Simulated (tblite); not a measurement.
# C2H6P2 (SMILES PP1CC1) at GFN2-xTB

Aim: the vertical ionisation energy of C2H6P2 at GFN2-xTB, from 2 runs. 

The results are computed with tblite 0.8.0.

16 further runs of the same task are left out: 16 set aside as unsound or not needed.

### 1 The system as given

C2H6P2 has 10 atoms, charge 0, and is taken as a singlet. SMILES: `PP1CC1`. The coordinates come from a GFN2-xTB relaxation. This is one conformer, not always the lowest.

Bond lengths: P1–P2 2.171 Å, P2–C3 1.849 Å, P2–C4 1.849 Å, C3–C4 1.495 Å, P1–H5 1.394 Å, P1–H6 1.394 Å, C3–H7 1.082 Å, C3–H8 1.082 Å, C4–H9 1.082 Å, C4–H10 1.082 Å. Some angles: P1–P2–C3 97.9°, P1–P2–C4 97.8°, C3–P2–C4 47.7°, P2–C3–C4 66.2°, P2–C4–C3 66.2°, P2–P1–H5 93.6°, P2–P1–H6 93.9°, P2–C3–H7 117.7°, P2–C3–H8 115.8°, C4–C3–H7 118.1°.

### 2 Energy and forces at GFN2-xTB

start.xyz

```xyz
10

P     -1.696670     0.752910    -0.478060
P      0.459320     0.639280    -0.703610
C      0.688340    -1.090920    -0.093500
C      0.850390    -0.049760     0.966980
H     -1.927680     0.767510    -1.852560
H     -1.712650     2.145140    -0.413180
H     -0.184770    -1.729370    -0.052920
H      1.582360    -1.595710    -0.435020
H      1.852480     0.138010     1.329210
H      0.088870     0.022910     1.732670
```

calc.py

```python
"""GFN2-xTB energy and gradient with ASE"""
import json
import numpy as np
from ase.io import read
from tblite.ase import TBLite
from ase.units import Debye

molecule = read("start.xyz")
start = molecule.get_positions()

molecule.calc = TBLite(method="GFN2-xTB", charge=0, accuracy=0.1, spin_polarization=1.0)
print(f"Potential energy: {molecule.get_potential_energy():.6f} eV")
print(f"Dipole: {np.linalg.norm(molecule.get_dipole_moment()) / Debye:.4f} D")
for a, q in zip(molecule, molecule.get_charges()):
    print(f"{a.symbol}{a.index + 1} {q:+.4f}")
print("Forces (eV/angstrom):")
for a, F in zip(molecule, molecule.get_forces()):
    print(f"{a.symbol:<2} {F[0]:11.6f} {F[1]:11.6f} {F[2]:11.6f}")
json.dump(dict(energy=molecule.get_potential_energy(), forces=molecule.get_forces().tolist(), dipole=molecule.get_dipole_moment().tolist(), charges=molecule.get_charges().tolist(),
               symbols=molecule.get_chemical_symbols(), start=start.tolist(), final=molecule.positions.tolist()), open("results.json", "w"))
```

Launch:

```console
$ python calc.py
```

Log:

```text
------------------------------------------------------------
  cycle        total energy    energy error   density error
------------------------------------------------------------
      1     -12.34587565219  -1.2479158E+01   1.2179374E-01
      2     -12.35087290942  -4.9972572E-03   6.1589066E-02
      3     -12.35094856999  -7.5660568E-05   2.1091803E-02
      4     -12.35140288397  -4.5431398E-04   7.5516388E-03
      5     -12.35145645502  -5.3571058E-05   1.6863962E-03
      6     -12.35145617297   2.8205066E-07   1.0971490E-03
      7     -12.35145726154  -1.0885661E-06   1.9541270E-04
      8     -12.35145728328  -2.1737289E-08   3.9324503E-05
      9     -12.35145728338  -1.0680523E-10   1.2209190E-05
     10     -12.35145728352  -1.3602452E-10   3.4977834E-06
     11     -12.35145728354  -2.4565239E-11   1.6152090E-06
------------------------------------------------------------

 total:                                   0.016 sec
Potential energy: -336.100272 eV
Dipole: 0.7202 D
P1 -0.1069
P2 -0.0601
C3 -0.0578
C4 -0.0579
H5 +0.0414
H6 +0.0416
H7 +0.0546
H8 +0.0453
H9 +0.0452
H10 +0.0545
Forces (eV/angstrom):
P    -0.013728   -0.005491   -0.012364
P     0.017422    0.007751    0.007133
C    -0.007134   -0.002381   -0.000700
C     0.012269    0.003429   -0.002261
H    -0.008537   -0.003284    0.003379
H     0.008577   -0.000430    0.002264
H    -0.003399   -0.003026    0.001023
H    -0.001167    0.001945   -0.003726
H     0.000854    0.001457    0.003490
H    -0.005157    0.000031    0.001763
```

It took 1.6 s on 1 thread of Intel Xeon at 2.50GHz (Skylake/Cascade Lake), shared host.

### 3 The doublet cation at the same level

script.py

```python
import json
import numpy as np
from ase import Atom, Atoms
from tblite.ase import TBLite
from ase.units import kJ, mol as mol_
from ase.units import Debye

atoms = Atoms([
    Atom("P", (-1.696670, 0.752910, -0.478060)),
    Atom("P", (0.459320, 0.639280, -0.703610)),
    Atom("C", (0.688340, -1.090920, -0.093500)),
    Atom("C", (0.850390, -0.049760, 0.966980)),
    Atom("H", (-1.927680, 0.767510, -1.852560)),
    Atom("H", (-1.712650, 2.145140, -0.413180)),
    Atom("H", (-0.184770, -1.729370, -0.052920)),
    Atom("H", (1.582360, -1.595710, -0.435020)),
    Atom("H", (1.852480, 0.138010, 1.329210)),
    Atom("H", (0.088870, 0.022910, 1.732670)),
])
start = atoms.get_positions()

atoms.calc = TBLite(
    method="GFN2-xTB",
    charge=1,
    multiplicity=2,
    accuracy=0.1,
    spin_polarization=1.0,
)
print(f"Energy: {atoms.get_potential_energy() / (kJ / mol_):.6f} kJ/mol")
print(f"Dipole: {np.linalg.norm(atoms.get_dipole_moment()) / Debye:.4f} D")
for a, q in zip(atoms, atoms.get_charges()):
    print(f"{a.symbol}{a.index + 1} {q:+.4f}")
print("Forces (eV/angstrom):")
for a, F in zip(atoms, atoms.get_forces()):
    print(f"{a.symbol:<2} {F[0]:11.6f} {F[1]:11.6f} {F[2]:11.6f}")
json.dump(dict(energy=atoms.get_potential_energy(), forces=atoms.get_forces().tolist(), dipole=atoms.get_dipole_moment().tolist(), charges=atoms.get_charges().tolist(),
               symbols=atoms.get_chemical_symbols(), start=start.tolist(), final=atoms.positions.tolist()), open("results.json", "w"))
```

Launch:

```console
$ python script.py
```

Log:

```text
------------------------------------------------------------
  cycle        total energy    energy error   density error
------------------------------------------------------------
      1     -11.73047929905  -1.1863762E+01   1.9646247E-01
      2     -11.83924842326  -1.0876912E-01   8.3274340E-02
      3     -11.86231630571  -2.3067882E-02   6.7504305E-02
      4     -11.86821911787  -5.9028122E-03   1.9024625E-02
      5     -11.86837040237  -1.5128451E-04   7.6558999E-03
      6     -11.86840344668  -3.3044301E-05   5.5987373E-03
      7     -11.86842387815  -2.0431475E-05   3.8104148E-03
      8     -11.86843342724  -9.5490875E-06   9.8921988E-04
      9     -11.86843501349  -1.5862548E-06   3.2064682E-04
     10     -11.86843511015  -9.6657292E-08   1.0115892E-04
     11     -11.86843512130  -1.1152427E-08   3.3280980E-05
     12     -11.86843512218  -8.7561247E-10   1.3075146E-05
     13     -11.86843512229  -1.1185541E-10   4.6289846E-06
     14     -11.86843512231  -2.3922198E-11   1.1251860E-06
------------------------------------------------------------

 total:                                   0.017 sec
Energy: -31160.572126 kJ/mol
Dipole: 3.3429 D
P1 +0.2538
P2 +0.2933
C3 -0.0923
C4 -0.0936
H5 +0.0931
H6 +0.0942
H7 +0.1093
H8 +0.1167
H9 +0.1167
H10 +0.1088
Forces (eV/angstrom):
P     0.266595    0.704527   -0.713458
P    -0.274060   -0.960708    0.974777
C     0.344430    0.125692   -0.266933
C     0.322113    0.242733   -0.198096
H    -0.439062   -0.172652   -0.110712
H    -0.381598    0.163543    0.245610
H     0.031771   -0.036996   -0.156460
H     0.029858   -0.115764    0.079754
H     0.037344   -0.087844    0.109045
H     0.062610    0.137468    0.036473
```

It took 0.45 s on 1 thread of Intel Xeon at 2.50GHz (Skylake/Cascade Lake), shared host.

### 4 Results

Level: GFN2-xTB.

```
                                          quantity         value
                      singlet C2H6P2: total energy  -12.35146 Eh
                     singlet C2H6P2: dipole moment        0.72 D
          singlet C2H6P2: largest force on an atom    0.020 eV/Å
                      doublet cation: total energy  -11.86844 Eh
          doublet cation: largest force on an atom    1.396 eV/Å
vertical ionisation energy (to the doublet cation)     13.144 eV
```

Removing an electron at fixed nuclei costs 13.14 eV (1268 kJ/mol). xTB total energies overstate such differences by several eV unless an empirical shift is taken off; none is applied here. Mulliken charges (singlet C2H6P2) run from -0.11 on P1 to +0.05 on H7. Mulliken charges (doublet cation) run from -0.09 on C4 to +0.29 on P2.
